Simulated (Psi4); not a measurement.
# BNH3 (SMILES B[NH]) at UTPSSh/def2-TZVPP, part 2 of 2

Psi4 1.11.

## 3. The quartet at the same level

job.json reads:

```json
{
  "schema_name": "qcschema_input",
  "schema_version": 1,
  "molecule": {
    "schema_name": "qcschema_molecule",
    "schema_version": 2,
    "symbols": ["B", "N", "H", "H", "H"],
    "geometry": [-0.58732688, -0.69938764, -0.17309891, 1.00382252, 1.23814856, -0.03741658, -0.7838584, -2.09268271, 1.62988878, -1.82188496, -1.08300204, -2.04449469, 2.28354505, 2.49765102, 0.54669777],
    "molecular_charge": 0,
    "molecular_multiplicity": 4,
    "fix_symmetry": "c1",
    "fix_com": true,
    "fix_orientation": true
  },
  "driver": "gradient",
  "model": {
    "method": "tpssh",
    "basis": "def2-TZVPP"
  },
  "keywords": {
    "reference": "uks",
    "puream": true,
    "e_convergence": 1e-09,
    "d_convergence": 1e-08,
    "scf_type": "pk",
    "dft_radial_points": 99,
    "dft_spherical_points": 590,
    "maxiter": 200,
    "scf_properties": ["WIBERG_LOWDIN_INDICES", "DIPOLE", "MAYER_INDICES"]
  }
}
```

Command:

```bash
$ psi4 --qcschema job.json -n 1 --memory 1600MB
```

stdout:

```text
Psi4 1.11 release

gradient() will perform analytic gradient computation.

   => Loading Basis Set <=

    Name: DEF2-TZVPP
    Role: ORBITAL
    Keyword: BASIS

         ---------------------------------------------------------
                                   SCF
                              UKS Reference
                        1 Threads,   1525 MiB Core
         ---------------------------------------------------------

  ==> Geometry <==

    Molecular point group: c1
    Full point group: C1

    Geometry (in Bohr), charge = 0, multiplicity = 4:

       Center              X                  Y                   Z               Mass
    ------------   -----------------  -----------------  -----------------  -----------------
         B           -0.587326880000    -0.699387640000    -0.173098910000    11.009305360000
         N            1.003822520000     1.238148560000    -0.037416580000    14.003074004430
         H           -0.783858400000    -2.092682710000     1.629888780000     1.007825032230
         H           -1.821884960000    -1.083002040000    -2.044494690000     1.007825032230
         H            2.283545050000     2.497651020000     0.546697770000     1.007825032230

  Running in c1 symmetry.

  Rotational constants: A =      7.15071  B =      0.92591  C =      0.82048 [cm^-1]
  Rotational constants: A = 214372.81638  B =  27758.10967  C =  24597.40429 [MHz]
  Nuclear repulsion =   27.148135794361355

  Charge       = 0
  Multiplicity = 4
  Electrons    = 15
  Nalpha       = 9
  Nbeta        = 6

  ==> Algorithm <==

  SCF Algorithm Type is PK.
  DIIS enabled.
  MOM disabled.
  Fractional occupation disabled.
  Guess Type is SAD.
  Energy threshold   = 1.00e-09
  Density threshold  = 1.00e-08
  Integral threshold = 1.00e-12

  ==> Primary Basis <==

  Basis Set: DEF2-TZVPP
    Blend: DEF2-TZVPP
    Number of shells: 40
    Number of basis functions: 104
    Number of Cartesian functions: 117
    Spherical Harmonics?: true
    Max angular momentum: 3

  ==> DFT Potential <==

   => LibXC <=

    Version 7.1.2

   => Composite Functional: TPSSH <=

    TPSSh Hyb-GGA Exchange-Correlation Functional

    Deriv               =              1
    GGA                 =           TRUE
    Meta                =           TRUE

    Exchange Hybrid     =           TRUE
    MP2 Hybrid          =          FALSE

   => Exchange Functionals <=

    0.9000   Tao, Perdew, Staroverov & Scuseria

   => Exact (HF) Exchange <=

    0.1000               HF

   => Correlation Functionals <=

    1.0000   Tao, Perdew, Staroverov & Scuseria

   => LibXC Density Thresholds  <==

    XC_HYB_MGGA_XC_TPSSH:  1.00E-15

   => Molecular Quadrature <=

    Radial Scheme          =       TREUTLER
    Pruning Scheme         =           NONE
    Nuclear Scheme         =       TREUTLER

    Blocking Scheme        =         OCTREE
    BS radius alpha        =              1
    Pruning alpha          =              1
    Radial Points          =             99
    Spherical Points       =            590
    Total Points           =         281783
    Total Blocks           =           2106
    Max Points             =            256
    Max Functions          =            104
    Weights Tolerance      =       1.00E-15

  ==> Integral Setup <==

  Using in-core PK algorithm.
   Calculation information:
      Number of atoms:                   5
      Number of AO shells:              40
      Number of primitives:             64
      Number of atomic orbitals:       117
      Number of basis functions:       104

      Integral cutoff                 1.00e-12
      Number of threads:                 1

  Performing in-core PK
  Using 29817060 doubles for integral storage.
  We computed 334139 shell quartets total.
  Whereas there are 336610 unique shell quartets.

  ==> DiskJK: Disk-Based J/K Matrices <==

    J tasked:                  Yes
    K tasked:                  Yes
    wK tasked:                  No
    Memory [MiB]:              892
    Schwarz Cutoff:          1E-12

  Cached 12.5% of DFT collocation blocks in 0.232 [GiB].

  Minimum eigenvalue in the overlap matrix is 3.1975788570E-04.
  Reciprocal condition number of the overlap matrix is 4.9990962998E-05.
    Using symmetric orthogonalization.

  ==> Pre-Iterations <==

  SCF Guess: Superposition of Atomic Densities via on-the-fly atomic UHF (no occupation information).

   -------------------------
    Irrep   Nso     Nmo
   -------------------------
     A        104     104
   -------------------------
    Total     104     104
   -------------------------

  ==> Iterations <==

                        Total Energy        Delta E     RMS |[F,P]|

   @UKS iter SAD:   -80.74501309745894   -8.07450e+01   0.00000e+00
   @UKS iter   1:   -81.01908250895752   -2.74069e-01   5.28567e-03 ADIIS/DIIS
   @UKS iter   2:   -80.83044199394030    1.88641e-01   6.45530e-03 ADIIS/DIIS
   @UKS iter   3:   -81.17659192721472   -3.46150e-01   1.05045e-03 ADIIS/DIIS
   @UKS iter   4:   -81.18259231950975   -6.00039e-03   8.57297e-04 ADIIS/DIIS
   @UKS iter   5:   -81.18635600131715   -3.76368e-03   1.83883e-04 ADIIS/DIIS
   @UKS iter   6:   -81.18661152049717   -2.55519e-04   2.66897e-05 DIIS
   @UKS iter   7:   -81.18661710579489   -5.58530e-06   1.59654e-05 DIIS
   @UKS iter   8:   -81.18661862379068   -1.51800e-06   6.65624e-06 DIIS
   @UKS iter   9:   -81.18661892730056   -3.03510e-07   1.15538e-06 DIIS
   @UKS iter  10:   -81.18661894430319   -1.70026e-08   4.48532e-07 DIIS
   @UKS iter  11:   -81.18661894592240   -1.61921e-09   5.77917e-08 DIIS
   @UKS iter  12:   -81.18661894597147   -4.90701e-11   1.36065e-08 DIIS
   @UKS iter  13:   -81.18661894597346   -1.98952e-12   2.06584e-09 DIIS
  Energy and wave function converged.

  ==> Post-Iterations <==

   Electrons on quadrature grid:
      Nalpha   =    9.0000000306 ; deviation = 3.058e-08
      Nbeta    =    6.0000000065 ; deviation = 6.453e-09
      Ntotal   =   15.0000000370 ; deviation = 3.704e-08

   @Spin Contamination Metric:   1.105429956E-02
   @S^2 Expected:                3.750000000E+00
   @S^2 Observed:                3.761054300E+00
   @S   Expected:                1.500000000E+00
   @S   Observed:                1.500000000E+00

    Orbital Energies [Eh]
    ---------------------

    Alpha Occupied:

       1A    -14.369561     2A     -6.665507     3A     -0.932873
       4A     -0.612488     5A     -0.435143     6A     -0.428744
       7A     -0.415819     8A     -0.291144     9A     -0.087714

    Alpha Virtual:

      10A     -0.000148    11A      0.066841    12A      0.091049
      13A      0.102700    14A      0.130149    15A      0.131698
      16A      0.195826    17A      0.254036    18A      0.305019
      19A      0.324086    20A      0.348031    21A      0.382557
      22A      0.413210    23A      0.423295    24A      0.479656
      25A      0.488137    26A      0.552471    27A      0.624817
      28A      0.665627    29A      0.726565    30A      0.772484
      31A      0.778247    32A      0.784656    33A      0.843502
      34A      0.853922    35A      0.933226    36A      0.955826
      37A      1.017717    38A      1.084577    39A      1.182963
[... 18 lines of this table left out ...]
      94A      4.749855    95A      4.802912    96A      4.903007
      97A      5.222398    98A      5.531612    99A      5.806605
     100A      5.993193   101A      6.061871   102A      6.705643
     103A     15.863600   104A     32.348508

    Beta Occupied:

       1A    -14.332183     2A     -6.656329     3A     -0.838461
       4A     -0.588178     5A     -0.374035     6A     -0.347746

    Beta Virtual:

       7A     -0.220463     8A     -0.173530     9A      0.019302
      10A      0.036501    11A      0.083315    12A      0.104346
      13A      0.114038    14A      0.168438    15A      0.179839
      16A      0.223517    17A      0.292264    18A      0.328526
      19A      0.386945    20A      0.394089    21A      0.406294
      22A      0.451835    23A      0.464099    24A      0.526879
      25A      0.529400    26A      0.588123    27A      0.658922
      28A      0.693452    29A      0.754207    30A      0.802510
      31A      0.825799    32A      0.825999    33A      0.873556
      34A      0.908682    35A      0.968593    36A      0.999230
[... 19 lines of this table left out ...]
      94A      4.863861    95A      4.908757    96A      5.026662
      97A      5.338354    98A      5.675479    99A      5.947212
     100A      6.136723   101A      6.230626   102A      6.932384
     103A     15.891902   104A     32.403566

    Final Occupation by Irrep:
              A
    DOCC [     6 ]
    SOCC [     3 ]
    NA   [     9 ]
    NB   [     6 ]

  @UKS Final Energy:   -81.18661894597346

   => Energetics <=

    Nuclear Repulsion Energy =             27.1481357943613553
    One-Electron Energy =                -161.8076809783942167
    Two-Electron Energy =                  64.3844658268379249
    DFT Exchange-Correlation Energy =     -10.9115395887785418
    Empirical Dispersion Energy =           0.0000000000000000
    VV10 Nonlocal Energy =                  0.0000000000000000
    Total Energy =                        -81.1866189459734642

  UHF NO Occupations:
  HONO-2 :    7  A 1.0000000
  HONO-1 :    8  A 1.0000000
  HONO-0 :    9  A 1.0000000
  LUNO+0 :   10  A 0.0026613
  LUNO+1 :   11  A 0.0017739
  LUNO+2 :   12  A 0.0008104
  LUNO+3 :   13  A 0.0002840

Computation Completed

Properties will be evaluated at   0.000000,   0.000000,   0.000000 [a0]

Properties computed using the SCF density matrix

 Multipole Moments:

 ------------------------------------------------------------------------------------
     Multipole            Electronic (a.u.)      Nuclear  (a.u.)        Total (a.u.)
 ------------------------------------------------------------------------------------

 L = 1.  Multiply by 2.5417464519 to convert [e a0] to [Debye]
 Dipole X            :         -2.7814323            3.7679249            0.9864926
 Dipole Y            :         -3.4006348            4.4920680            1.0914332
 Dipole Z            :          1.2532806           -0.9953188            0.2579619
 Magnitude           :                                                    1.4936326

 ------------------------------------------------------------------------------------

  Mayer Bond Indices:

  Total Bond Index:
  Irrep: 1 Size: 5 x 5

                 1                   2                   3                   4                   5

    1     0.00000000000000     1.06650636808647     0.85719007648176     0.88697107426939     0.02682577581122
    2     1.06650636808647     0.00000000000000     0.09243559415806     0.07850060128084     0.95301753710700
    3     0.85719007648176     0.09243559415806     0.00000000000000     0.02921263329519     0.00378365468555
    4     0.88697107426939     0.07850060128084     0.02921263329519     0.00000000000000     0.00747779297368
    5     0.02682577581122     0.95301753710700     0.00378365468555     0.00747779297368     0.00000000000000

  Alpha Contribution:
  Irrep: 1 Size: 5 x 5

                 1                   2                   3                   4                   5

    1     0.00000000000000     0.37030241970821     0.52743518841303     0.50893869643152     0.01454157016568
    2     0.37030241970821     0.00000000000000    -0.01439181092253     0.00463105358929     0.49231775481200
    3     0.52743518841303    -0.01439181092253     0.00000000000000    -0.00373125114019     0.00031647433835
    4     0.50893869643152     0.00463105358929    -0.00373125114019     0.00000000000000     0.00513541075851
    5     0.01454157016568     0.49231775481200     0.00031647433835     0.00513541075851     0.00000000000000

  Beta Contribution:
  Irrep: 1 Size: 5 x 5

                 1                   2                   3                   4                   5

    1     0.00000000000000     0.69620394837826     0.32975488806873     0.37803237783787     0.01228420564554
    2     0.69620394837826     0.00000000000000     0.10682740508059     0.07386954769156     0.46069978229500
    3     0.32975488806873     0.10682740508059     0.00000000000000     0.03294388443538     0.00346718034719
    4     0.37803237783787     0.07386954769156     0.03294388443538     0.00000000000000     0.00234238221517
    5     0.01228420564554     0.46069978229500     0.00346718034719     0.00234238221517     0.00000000000000

  Atomic Valences:

 #  #
 Irrep: 1
      1:    2.837493294648828
      2:    2.190460100632366
      3:    0.982621958620551
      4:    1.002162101819094
      5:    0.991104760577441

  Wiberg Bond Indices using Orthogonal Lowdin Orbitals:

  Total Bond Index:
  Irrep: 1 Size: 5 x 5

                 1                   2                   3                   4                   5

    1     0.00000000000000     1.86121684964270     0.89287112622054     0.91833602840394     0.19627125153394
    2     1.86121684964270     0.00000000000000     0.17898252916922     0.15694841214696     1.17875843068196
    3     0.89287112622054     0.17898252916922     0.00000000000000     0.08284737294057     0.01289540601721
    4     0.91833602840394     0.15694841214696     0.08284737294057     0.00000000000000     0.01459440664781
    5     0.19627125153394     1.17875843068196     0.01289540601721     0.01459440664781     0.00000000000000

  Alpha Contribution:
  Irrep: 1 Size: 5 x 5

                 1                   2                   3                   4                   5

    1     0.00000000000000     1.07509134636614     0.56320174122049     0.55772964958899     0.11419944206767
    2     1.07509134636614     0.00000000000000     0.05489911703268     0.05337335803667     0.69510489300117
    3     0.56320174122049     0.05489911703268     0.00000000000000     0.03283262157483     0.00476871620578
    4     0.55772964958899     0.05337335803667     0.03283262157483     0.00000000000000     0.00696498540201
    5     0.11419944206767     0.69510489300117     0.00476871620578     0.00696498540201     0.00000000000000

  Beta Contribution:
  Irrep: 1 Size: 5 x 5

                 1                   2                   3                   4                   5

    1     0.00000000000000     0.78612550327655     0.32966938500005     0.36060637881495     0.08207180946627
    2     0.78612550327655     0.00000000000000     0.12408341213653     0.10357505411028     0.48365353768079
    3     0.32966938500005     0.12408341213653     0.00000000000000     0.05001475136574     0.00812668981142
    4     0.36060637881495     0.10357505411028     0.05001475136574     0.00000000000000     0.00762942124580
    5     0.08207180946627     0.48365353768079     0.00812668981142     0.00762942124580     0.00000000000000

  Atomic Valences:

 #  #
 Irrep: 1
      1:    3.868695255801120
      2:    3.375906221640828
      3:    1.167596434347537
      4:    1.172726220139272
      5:    1.402519494880911

	total time  =        162 seconds =       2.70 minutes

         ------------------------------------------------------------
                                   SCF GRAD
         ------------------------------------------------------------

  ==> Geometry <==

    Molecular point group: c1
    Full point group: C1

    Geometry (in Bohr), charge = 0, multiplicity = 4:

       Center              X                  Y                   Z               Mass
    ------------   -----------------  -----------------  -----------------  -----------------
         B           -0.587326880000    -0.699387640000    -0.173098910000    11.009305360000
         N            1.003822520000     1.238148560000    -0.037416580000    14.003074004430
         H           -0.783858400000    -2.092682710000     1.629888780000     1.007825032230
         H           -1.821884960000    -1.083002040000    -2.044494690000     1.007825032230
         H            2.283545050000     2.497651020000     0.546697770000     1.007825032230

  Nuclear repulsion =   27.148135794361355

  ==> Basis Set <==

  Basis Set: DEF2-TZVPP
    Blend: DEF2-TZVPP
    Number of shells: 40
    Number of basis functions: 104
    Number of Cartesian functions: 117
    Spherical Harmonics?: true
    Max angular momentum: 3

  ==> DirectJKGrad: Integral-Direct SCF Gradients <==

    Gradient:                    1
    J tasked:                  Yes
    K tasked:                  Yes
    wK tasked:                  No
    Integrals threads:           1
    Schwarz Cutoff:          1E-12

  ==> DFT Potential <==

   => LibXC <=

    Version 7.1.2

   => Composite Functional: TPSSH <=

    TPSSh Hyb-GGA Exchange-Correlation Functional

    Deriv               =              1
    GGA                 =           TRUE
    Meta                =           TRUE

    Exchange Hybrid     =           TRUE
    MP2 Hybrid          =          FALSE

   => Exchange Functionals <=

    0.9000   Tao, Perdew, Staroverov & Scuseria

   => Exact (HF) Exchange <=

    0.1000               HF

   => Correlation Functionals <=

    1.0000   Tao, Perdew, Staroverov & Scuseria

   => LibXC Density Thresholds  <==

    XC_HYB_MGGA_XC_TPSSH:  1.00E-15

   => Molecular Quadrature <=

    Radial Scheme          =       TREUTLER
    Pruning Scheme         =           NONE
    Nuclear Scheme         =       TREUTLER

    Blocking Scheme        =         OCTREE
    BS radius alpha        =              1
    Pruning alpha          =              1
    Radial Points          =             99
    Spherical Points       =            590
    Total Points           =         281783
    Total Blocks           =           2106
    Max Points             =            256
    Max Functions          =            104
    Weights Tolerance      =       1.00E-15

  -Total Gradient:
     Atom            X                  Y                   Z
    ------   -----------------  -----------------  -----------------
       1        0.093545120184     0.112595144730     0.010024762400
       2       -0.093169388758    -0.114843786411    -0.005599905835
       3        0.002295355990     0.003507970075    -0.000930087953
       4        0.002199873017     0.003189746577    -0.000641740872
       5       -0.004870847432    -0.004449163919    -0.002852603478

	total time  =         20 seconds =       0.33 minutes

    Psi4 run time: 0:03:03.31
```

The result, in JSON:

```text
{
 "driver": "gradient",
 "model": {
  "method": "tpssh",
  "basis": "def2-TZVPP"
 },
 "success": true,
 "return_result": [0.09354512018415745, 0.1125951447296577, 0.010024762400377711, -0.09316938875802927, -0.11484378641078591, -0.005599905835182689, 0.002295355989529721, 0.0035079700747346065, -0.0009300879532886386, 0.0021998730170824377, 0.0031897465766404336, -0.0006417408722467766, -0.004870847432155323, -0.0044491639188794785, -0.002852603477661919],
 "properties": {
  "calcinfo_nbasis": 104,
  "calcinfo_nmo": 104,
  "calcinfo_nalpha": 9,
  "calcinfo_nbeta": 6,
  "calcinfo_natom": 5,
  "nuclear_repulsion_energy": 27.148135794361355,
  "return_energy": -81.18661894597346,
  "return_gradient": [0.09354512018415745, 0.1125951447296577, 0.010024762400377711, -0.09316938875802927, -0.11484378641078591, -0.005599905835182689, 0.002295355989529721, 0.0035079700747346065, -0.0009300879532886386, 0.0021998730170824377, 0.0031897465766404336, -0.0006417408722467766, -0.004870847432155323, -0.0044491639188794785, -0.002852603477661919],
  "scf_one_electron_energy": -161.80768097839422,
  "scf_two_electron_energy": 64.38446582683792,
  "scf_xc_energy": -10.911539588778542,
  "scf_dipole_moment": [0.9864926080410745, 1.09143316807467, 0.2579618642529973],
  "scf_total_energy": -81.18661894597346,
  "scf_total_gradient": [0.09354512018415745, 0.1125951447296577, 0.010024762400377711, -0.09316938875802927, -0.11484378641078591, -0.005599905835182689, 0.002295355989529721, 0.0035079700747346065, -0.0009300879532886386, 0.0021998730170824377, 0.0031897465766404336, -0.0006417408722467766, -0.004870847432155323, -0.0044491639188794785, -0.002852603477661919],
  "scf_iterations": 13
 }
}
```

Run time: 3.1 min. Hardware: 1 thread of Intel Xeon at 2.50GHz (Skylake/Cascade Lake), shared host; peak memory 0.69 GiB.

## 4. Summary of results

This closing draws on all 2 parts.

At UTPSSh/def2-TZVPP:

| quantity | value |
| --- | --- |
| doublet: total energy | -81.39413 Eh |
| doublet: dipole moment | 1.38 D |
| doublet: HOMO energy (highest over α and β) | -7.17 eV |
| doublet: LUMO energy (lowest over α and β) | -3.67 eV |
| doublet: ⟨S²⟩ | 0.758 |
| doublet: largest force on an atom | 0.311 eV/Å |
| quartet: total energy | -81.18662 Eh |
| quartet: dipole moment | 3.80 D |
| quartet: HOMO energy (highest over α and β) | -2.39 eV |
| quartet: ⟨S²⟩ | 3.761 |
| quartet: largest force on an atom | 7.610 eV/Å |
| vertical energy of the quartet above the doublet | 5.647 eV |

In words: At this shape the quartet lies 5.65 eV (545 kJ/mol) above the doublet. The largest force (doublet) is 0.31 eV/Å: the shape isn't a stationary point for this species at this level.
